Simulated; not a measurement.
Born–Oppenheimer molecular dynamics of BClFH3 (6 atoms, charge 0, multiplicity 1). It starts at the highest image of a converged band, a first-order saddle point between two minima.

Level of theory: RKS B3LYP/def2-SVP.

```json
{"ensemble": "NVE (velocity Verlet)", "time step": "0.5 fs", "steps asked": "200", "starting velocities drawn for": "300 K", "seed": "5710"}
```

Frames 5 fs apart, positions in Å, forces in eV/Å.

Velocities at 25 fs (Å/ps):

```
B -2.02 5.48 13.35
F 0.67 3.60 -5.64
H 1.38 -4.67 -14.81
H 14.17 -9.11 -6.34
Cl 0.43 -2.35 -0.80
H -21.67 -30.19 12.44
```

```xyz
6
Properties=species:S:1:pos:R:3:forces:R:3 time_fs=25 energy_less_start_eV=-0.129 T=551
B -0.002 -0.068 0.047 0.64 0.56 1.34
F 0.009 0.131 1.507 -0.23 1.20 -1.14
H 1.092 0.086 -0.437 -0.29 0.11 -0.13
H -1.069 0.047 -0.471 -0.12 0.09 -0.11
Cl 0.080 -2.194 0.558 0.05 -2.24 -1.40
H -0.021 -1.323 1.496 -0.05 0.27 1.45
6
Properties=species:S:1:pos:R:3:forces:R:3 time_fs=30 energy_less_start_eV=-0.354 T=984
B -0.001 -0.035 0.120 0.43 0.19 -1.20
F 0.011 0.156 1.474 -0.18 1.36 0.47
H 1.043 0.077 -0.495 -0.14 0.19 0.36
H -1.033 0.018 -0.507 -0.11 0.16 0.39
Cl 0.082 -2.212 0.551 -0.22 -0.83 0.77
H -0.131 -1.485 1.670 0.21 -1.06 -0.79
6
Properties=species:S:1:pos:R:3:forces:R:3 time_fs=35 energy_less_start_eV=-0.486 T=1240
B 0.007 0.003 0.170 -0.71 0.01 -2.93
F 0.011 0.199 1.447 0.03 1.30 2.63
H 0.984 0.112 -0.491 0.79 0.14 0.00
H -1.030 0.025 -0.463 -0.14 0.09 0.36
Cl 0.083 -2.237 0.547 0.08 -1.38 -0.24
H -0.203 -1.838 1.738 -0.04 -0.16 0.18
6
Properties=species:S:1:pos:R:3:forces:R:3 time_fs=40 energy_less_start_eV=-0.643 T=1542
B 0.006 0.041 0.160 0.36 0.39 -1.25
F 0.011 0.258 1.450 0.21 0.83 1.68
H 1.056 0.174 -0.467 -0.37 -0.16 0.23
H -1.069 0.051 -0.353 -0.31 -0.02 -0.42
Cl 0.084 -2.271 0.543 -0.06 -1.17 0.42
H -0.277 -2.261 1.809 0.17 0.13 -0.67
6
Properties=species:S:1:pos:R:3:forces:R:3 time_fs=45 energy_less_start_eV=-0.617 T=1493
B 0.007 0.088 0.125 -1.00 0.75 1.82
F 0.014 0.328 1.473 0.16 0.24 -0.83
H 1.077 0.205 -0.409 -0.10 -0.21 -0.37
H -1.143 0.074 -0.319 0.79 -0.05 -0.32
Cl 0.086 -2.314 0.540 -0.09 -1.22 0.52
H -0.317 -2.633 1.762 0.24 0.48 -0.82
6
Properties=species:S:1:pos:R:3:forces:R:3 time_fs=50 energy_less_start_eV=-0.664 T=1584
B -0.009 0.152 0.126 0.35 0.62 2.47
F 0.018 0.401 1.488 -0.07 0.03 -1.75
H 1.065 0.188 -0.422 -0.12 -0.10 -0.16
H -1.085 0.089 -0.368 -0.29 0.03 -0.34
Cl 0.087 -2.364 0.538 0.48 -0.41 -1.01
H -0.328 -2.935 1.590 -0.35 -0.17 0.79
6
Properties=species:S:1:pos:R:3:forces:R:3 time_fs=55 energy_less_start_eV=-0.689 T=1633
B -0.020 0.227 0.175 0.29 -0.23 -0.45
F 0.022 0.474 1.482 -0.23 0.23 -0.54
H 1.026 0.150 -0.464 -0.18 0.13 0.46
H -1.052 0.114 -0.473 0.02 0.27 0.64
Cl 0.090 -2.418 0.533 -0.33 -1.38 0.85
H -0.380 -3.212 1.512 0.43 0.97 -0.97
6
Properties=species:S:1:pos:R:3:forces:R:3 time_fs=60 energy_less_start_eV=-0.666 T=1590
B -0.026 0.298 0.216 -0.26 -0.71 -2.31
F 0.023 0.551 1.471 -0.18 0.60 1.70
H 0.969 0.137 -0.420 0.69 0.09 0.08
H -1.037 0.199 -0.450 -0.32 0.29 0.60
Cl 0.093 -2.479 0.531 0.73 0.70 -1.07
H -0.380 -3.341 1.298 -0.66 -0.98 1.01
6
Properties=species:S:1:pos:R:3:forces:R:3 time_fs=65 energy_less_start_eV=-0.772 T=1794
B -0.034 0.355 0.213 0.57 -0.34 -0.78
F 0.021 0.635 1.478 0.01 0.39 1.18
H 1.028 0.147 -0.347 -0.24 0.05 -0.04
H -1.101 0.348 -0.307 -0.40 0.05 -0.31
Cl 0.098 -2.540 0.525 -0.44 -1.27 0.60
H -0.458 -3.560 1.196 0.50 1.12 -0.65
6
Properties=species:S:1:pos:R:3:forces:R:3 time_fs=70 energy_less_start_eV=-0.705 T=1665
B -0.035 0.406 0.193 -0.90 0.60 1.38
F 0.020 0.723 1.498 0.16 -0.17 -0.59
H 1.051 0.167 -0.292 -0.44 -0.07 -0.40
H -1.213 0.506 -0.217 1.13 -0.29 -0.36
Cl 0.102 -2.606 0.521 0.57 0.65 -0.45
H -0.474 -3.615 1.012 -0.52 -0.72 0.41
6
Properties=species:S:1:pos:R:3:forces:R:3 time_fs=75 energy_less_start_eV=-0.763 T=1775
B -0.050 0.468 0.202 0.41 0.66 2.12
F 0.021 0.809 1.513 0.18 -0.38 -1.08
H 0.984 0.171 -0.322 0.01 -0.14 -0.25
H -1.133 0.607 -0.224 -0.63 -0.13 -0.78
Cl 0.108 -2.671 0.515 -0.29 -0.69 0.16
H -0.562 -3.747 0.872 0.32 0.67 -0.18
6
Properties=species:S:1:pos:R:3:forces:R:3 time_fs=80 energy_less_start_eV=-0.804 T=1854
B -0.061 0.544 0.249 -0.30 -0.05 -1.09
F 0.024 0.892 1.516 0.06 -0.09 -0.10
H 0.905 0.150 -0.394 -0.06 0.12 0.60
H -1.121 0.673 -0.370 0.28 0.01 0.59
Cl 0.114 -2.738 0.510 -0.04 -0.19 0.01
H -0.615 -3.790 0.721 0.05 0.20 -0.01
```

Of the whole run (100 fs, mean temperature of the second half 1722 K): The conserved energy stayed within 0.13 meV per atom of its start (net change 0.054 meV per atom), so the integration is sound. The kinetic energy rose, since the run started high on the potential surface and went downhill. It ends in pieces (BFH2 + ClH), so much of that is their flight and rotation, not heat. A run of 0.1 ps of so small a system gives no equilibrium averages. The orbitals stay closed-shell, which can raise the energy where a bond breaks towards radicals; this wasn't checked here.

The run took 5.2 min on 1 thread of Arm Neoverse V1, on a shared host, peak memory 0.1 GiB.
